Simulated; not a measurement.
# How far each method lies from UCCSDT(Q) for Cl–CH–Ge⁺, doublet

Geometry: that of the Cl–CH–Ge, singlet, kept fixed.

```yaml
atoms:
  - { symbol: Cl, position_ang: [0.0000, -0.1750, 1.9992] }
  - { symbol: C, position_ang: [0.0000, 0.7593, 0.5383] }
  - { symbol: Ge, position_ang: [0.0000, -0.0655, -1.0748] }
  - { symbol: H, position_ang: [0.0000, 1.8303, 0.7238] }
```

Basis cc-pVDZ. Only valence electrons are correlated (noble-gas cores and the filled d shells of p-block atoms frozen), which leaves 15 electrons in 44 orbitals. Prefix R: restricted or restricted open-shell reference; prefix U: unrestricted. Active spaces: frontier = (9e, 9o) about the gap. No spin–orbit coupling is included, and no scalar relativity.

Full CI isn't at hand for all of this; UCCSDT(Q) serves as the reference, and is uncertain by about the last step of the cluster series. The frozen core follows each run's orbitals, which can shift R against U totals by a few meV for light atoms and by up to 0.1 eV past Ca.

```
UHF ⟨S²⟩                          : 0.761
T1 diagnostic (RCCSD)             : 0.0298
largest doubles amplitude (RCCSD) : 0.052
T1 diagnostic (UCCSD)             : 0.0290
```

| level | E − E(RHF) (eV) |
| --- | --- |
| UHF | -0.0932 |
| UMP2 | -8.3204 |
| UCCSD | -9.3565 |
| UCCSD(T) | -9.6605 |

Q: Estimate how far UCCSDT(Q) in cc-pVDZ lies from UCCSD(T). The table doesn't fix it; the size of (T) and the diagnostics are the guide.

A: UCCSDT(Q) in cc-pVDZ lies 62 meV below UCCSD(T), which is 20 % of the (T) step (-304 meV). The diagnostics are small and the rest is a small part of (T), but (T) is large here. The miss exceeds 1 kcal/mol.

The other levels:

| level | E − E(UCCSDT(Q)) (meV) | share of correlation (%) | wall time |
| --- | --- | --- | --- |
| UCCSDT | 26 | 99.73 | – |

The correlation energy at UCCSDT(Q), counted from RHF, is -9.722 eV. That run took 6.6 min on 1 thread of Intel Xeon, shared host.

Run but not shown, since their state or frozen core can't be matched to the reference's or they repeat it: RHF, RMP2, RCCSD, RCCSD(T), BCCD(T), RCCSDT, RCCSDT(Q), CASSCF (frontier space), MRCISD (frontier space), MRCISD+Q (frontier space).

Times hold each run's SCF and search for its determinant on a shared host, so for small cases they say little of a method's own cost; they ran on 1 thread of Intel Xeon.
